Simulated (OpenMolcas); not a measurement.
# C2H3NO (Nitrosoethylene), step by step

Aim: a single-point energy (HF/ANO-XS-VDZ), then a single-point energy (CASSCF(10,10)/ANO-XS-VDZ), then a single-point energy (CASPT2(10,10)/ANO-XS-VDZ) of C2H3NO (Nitrosoethylene). 

The calculation is run with OpenMolcas 26.06.

### Step 1. Starting point

C2H3NO has 7 atoms, charge 0, and is taken as a singlet. As SMILES, `C=CN=O`. The shape is that of a PBE0-D4/def2-TZVP optimisation. This is one conformer, not always the lowest.

Bond lengths: C1–C2 1.328 Å, C2–N3 1.420 Å, N3–O4 1.204 Å, C1–H5 1.082 Å, C1–H6 1.084 Å, C2–H7 1.088 Å. Angles: C1–C2–N3 116.9°, C2–N3–O4 113.9°, C1–C2–H7 125.8°, N3–C2–H7 117.3°, C2–C1–H5 122.0°, C2–C1–H6 119.3°, H5–C1–H6 118.6°.

### Step 2. A single-point energy at HF/ANO-XS-VDZ (DKH2, RICD fitting) (run 1)

Contents of step1.inp:

```
* C2H3NO Hartree-Fock

&gateway
 coord
 7
 bohr
 C      0.15467408     1.88415143    -0.73096496
 C     -0.18018539    -0.19675828     0.63264251
 N      0.25826887    -2.53998088    -0.59885421
 O     -0.07515441    -4.35523290     0.73183424
 H     -0.13568234     3.75214571     0.05038010
 H      0.73697429     1.71846025    -2.68874012
 H     -0.75891401    -0.26278531     2.60370245
 basis=ANO-XS-VDZ
 group=NoSym
 ricd

&seward
 relativistic=R02E00

&scf
 prorbitals=0
```

The run is started by

```bash
$ export MOLCAS_MEM=1860
$ pymolcas step1.inp > step1.log
```

Standard output:

```text
--- Start Module: gateway ---
[...]
--- Stop Module: gateway /rc=_RC_ALL_IS_WELL_ ---
--- Start Module: seward ---
[...]
      Basis functions           42
--- Stop Module: seward /rc=_RC_ALL_IS_WELL_ ---
--- Start Module: scf ---
[...]
       Convergence after  13 Iterations
[...]
::    Total SCF energy                               -206.6888166889
[...]
      Total spin, S                                     0.0000000000
[...]
      Total electronic charge=   30.000000
      Total            charge=   -0.000000
[...]
      Dipole Moment (debye):
      Origin of the operator (angstrom)=    0.0181   -0.7399    0.0195
                   X= -1.7172E-01               Y=  3.6615E+00               Z=  1.8210E-01           Total=  3.6701E+00
      Quadrupole Moment (debye*angstrom):
[...]
--- Stop Module: scf /rc=_RC_ALL_IS_WELL_ ---
[...]
```

Run time: 1.6 s. Hardware: 1 thread of Arm Neoverse V2, shared host; peak memory 0.083 GiB.

### Step 3. A single-point energy at CASSCF(10,10)/ANO-XS-VDZ (DKH2, RICD fitting) (run 2)

Contents of step2.input:

```
>>> EXPORT MOLCAS_PRINT=2

&GATEWAY
  COORD
  7
  bohr
  C      0.15467408     1.88415143    -0.73096496
  C     -0.18018539    -0.19675828     0.63264251
  N      0.25826887    -2.53998088    -0.59885421
  O     -0.07515441    -4.35523290     0.73183424
  H     -0.13568234     3.75214571     0.05038010
  H      0.73697429     1.71846025    -2.68874012
  H     -0.75891401    -0.26278531     2.60370245
  BASIS
  ANO-XS-VDZ
  GROUP
  NoSym
  RICD

&SEWARD
  RELATIVISTIC
  R02E00

&RASSCF
  FILEORB
  $CurrDir/step1.ScfOrb
  SPIN
  1
  NACTEL
  10 0 0
  INACTIVE
  10
  RAS2
  10
  ORBLISTING
  Nothing
  ORBAPPEAR
  Compact
```

The run is started by

```bash
$ export MOLCAS_MEM=1860
$ pymolcas step2.input > step2.log
```

Standard output:

```text
--- Start Module: gateway ---
[...]
--- Stop Module: gateway /rc=_RC_ALL_IS_WELL_ ---
--- Start Module: seward ---
[...]
      Basis functions           42
--- Stop Module: seward /rc=_RC_ALL_IS_WELL_ ---
--- Start Module: rasscf ---
[...]
      Number of active orbitals                 10
[...]
      Spin quantum number                      0.0
[...]
      Active orbitals                           10
[...]
      Number of CSFs                         19404
[...]
      Number of root(s) required                 1
[...]
      Convergence after 23 iterations
[...]
      printout of CI-coefficients larger than  0.05 for root  1
      energy=    -206.836890
      conf/sym  1111111111     Coeff  Weight
             1  2222200000   0.92728 0.85985
            27  2222020000  -0.21960 0.04822
            29  2222002000  -0.05576 0.00311
            88  u222dud000   0.16646 0.02771
           116  2220200002  -0.06923 0.00479
           185  2ud2200ud0  -0.05606 0.00314
[...]
      Natural orbitals and occupation numbers for root  1
      sym 1:   1.923301   1.980596   1.979538   1.973238   1.850313   0.154013   0.073486   0.020187   0.017995   0.027332
      ************************************************************************************************************************
      *                                                    Final results                                                     *
[...]
::    RASSCF root number  1 Total energy:   -206.83689050
[...]
      Total electronic charge=   30.000000
      Total            charge=   -0.000000
[...]
      Dipole Moment (debye):
      Origin of the operator (angstrom)=    0.0181   -0.7399    0.0195
                   X= -2.4306E-01               Y=  2.9169E+00               Z=  5.0568E-01           Total=  2.9704E+00
      Quadrupole Moment (debye*angstrom):
[...]
```

Run time: 6 s. Hardware: 1 thread of Arm Neoverse V2, shared host; peak memory 0.083 GiB.

### Step 4. The energy at CASPT2(10,10)/ANO-XS-VDZ (DKH2, RICD fitting, ipea shift 0.25 Eh, pt2 variant SS) (run 3)

Contents of step3.input:

```
* C2H3NO CASPT2
&gateway
coord
7
bohr
C      0.15467408     1.88415143    -0.73096496
C     -0.18018539    -0.19675828     0.63264251
N      0.25826887    -2.53998088    -0.59885421
O     -0.07515441    -4.35523290     0.73183424
H     -0.13568234     3.75214571     0.05038010
H      0.73697429     1.71846025    -2.68874012
H     -0.75891401    -0.26278531     2.60370245
basis
ANO-XS-VDZ
group
NoSym
ricd
&seward
relativistic
R02E00
&rasscf
fileorb
$CurrDir/step2.RasOrb
spin
1
nactel
10 0 0
inactive
10
ras2
10
orblisting
Nothing
orbappear
Compact
&caspt2
imaginary
0.2
```

The run is started by

```bash
$ export MOLCAS_MEM=1860
$ pymolcas step3.input > step3.log
```

Standard output:

```text
[...]
      Basis functions           42
[...]
--- Start Module: rasscf ---
[...]
      Number of active orbitals                 10
[...]
      Spin quantum number                      0.0
[...]
      Active orbitals                           10
[...]
      Number of CSFs                         19404
[...]
      Number of root(s) required                 1
[...]
      Convergence after  6 iterations
[...]
      printout of CI-coefficients larger than  0.05 for root  1
      energy=    -206.836890
      conf/sym  1111111111     Coeff  Weight
             1  2222200000  -0.92728 0.85985
            27  2222020000   0.21959 0.04822
            29  2222002000   0.05576 0.00311
            88  u222dud000  -0.16646 0.02771
           116  2220200002   0.06924 0.00479
           185  2ud2200ud0   0.05607 0.00314
[...]
      Natural orbitals and occupation numbers for root  1
      sym 1:   1.923302   1.980597   1.979539   1.973238   1.850318   0.154009   0.073485   0.020186   0.017994   0.027333
      ************************************************************************************************************************
      *                                                    Final results                                                     *
[...]
::    RASSCF root number  1 Total energy:   -206.83689050
[...]
      Total electronic charge=   30.000000
      Total            charge=   -0.000000
[...]
      Dipole Moment (debye):
      Origin of the operator (angstrom)=    0.0181   -0.7399    0.0195
                   X= -2.4307E-01               Y=  2.9169E+00               Z=  5.0572E-01           Total=  2.9703E+00
      Quadrupole Moment (debye*angstrom):
[...]
      E2 (Variational):          -0.2635210258
      Total energy:            -207.1004115250
[...]
      Reference weight:           0.91547
[...]
::    CASPT2 Root  1     Total energy:   -207.10041153
[...]
```

It took 11 s on 1 thread of Arm Neoverse V2, shared host; peak memory 0.083 GiB.

### Step 5. Results

| quantity | value |
| --- | --- |
| run 1, HF/ANO-XS-VDZ: total energy | -206.68882 Eh |
| run 1, HF/ANO-XS-VDZ: dipole moment | 3.67 D |
| run 1, HF/ANO-XS-VDZ: HOMO energy | -11.16 eV |
| run 1, HF/ANO-XS-VDZ: LUMO energy | 1.54 eV |
| run 1, HF/ANO-XS-VDZ: HOMO–LUMO gap | 12.69 eV |
| run 2, CASSCF(10,10)/ANO-XS-VDZ: total energy | -206.83689 Eh |
| run 2, CASSCF(10,10)/ANO-XS-VDZ: dipole moment (CASSCF density) | 2.97 D |
| run 3, CASPT2(10,10)/ANO-XS-VDZ: total energy | -207.10041 Eh |
| run 3, CASPT2(10,10)/ANO-XS-VDZ: dipole moment (CASSCF density) | 2.97 D |

What this shows: Mulliken charges (run 1, HF/ANO-XS-VDZ) run from -0.31 on C1 to +0.22 on H6; they depend strongly on the basis. Mulliken charges (run 2, CASSCF(10,10)/ANO-XS-VDZ) run from -0.31 on C1 to +0.20 on H6; they depend strongly on the basis. Mulliken charges (run 3, CASPT2(10,10)/ANO-XS-VDZ) of the CASSCF density run from -0.31 on C1 to +0.20 on H6.
